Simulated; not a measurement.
System: trifluoromethane, CHF3 (charge 0, singlet). SMILES: FC(F)F
Geometry: optimised at B3LYP-D3(BJ)/def2-TZVP.

Wanted: atomisation energy, in kcal/mol. Terms: dispersion terms only where a functional's name holds one; atomisation electronic, to ground-state atoms; UHF or UKS for open shells; spin-orbit terms left out; non-relativistic; valence correlation only. CBS(X,Y): correlation extrapolated as X^-3; Hartree-Fock from the larger set. First-principles rows: single points at B3LYP-D3(BJ) geometries.

```tsv
species	coefficient	E at B3LYP/STO-3G, Eh	E at wB97X-V/def2-TZVPD, Eh
FC(F)F	-1	-333.36332	-338.28442
C atom	+1	-37.35240	-37.84665
F atom	+3	-98.26898	-99.73522
H atom	+1	-0.46753	-0.50049
```

Coupled cluster is a level with limits of its own, used here on species with T1 under 0.025 (0.045 for open shells) and stable references: CCSD(T)/CBS(cc-pVTZ,cc-pVQZ). Value to compare with, CCSD(T)/CBS(cc-pVTZ,cc-pVQZ): 458.7 kcal/mol. 1 Eh = 627.5095 kcal/mol.

### Question
Compute it at each level from the table, and compare with CCSD(T)/CBS(cc-pVTZ,cc-pVQZ).

### Answer

- B3LYP/STO-3G: the sum of coefficient times E is 0.73645 Eh, or 462.13 kcal/mol. Result: 462.1 kcal/mol. Its difference against CCSD(T)/CBS(cc-pVTZ,cc-pVQZ) is 3.4 kcal/mol.
- wB97X-V/def2-TZVPD: the sum of coefficient times E is 0.73162 Eh, or 459.10 kcal/mol. Result: 459.1 kcal/mol. Its difference against CCSD(T)/CBS(cc-pVTZ,cc-pVQZ) is 0.4 kcal/mol.
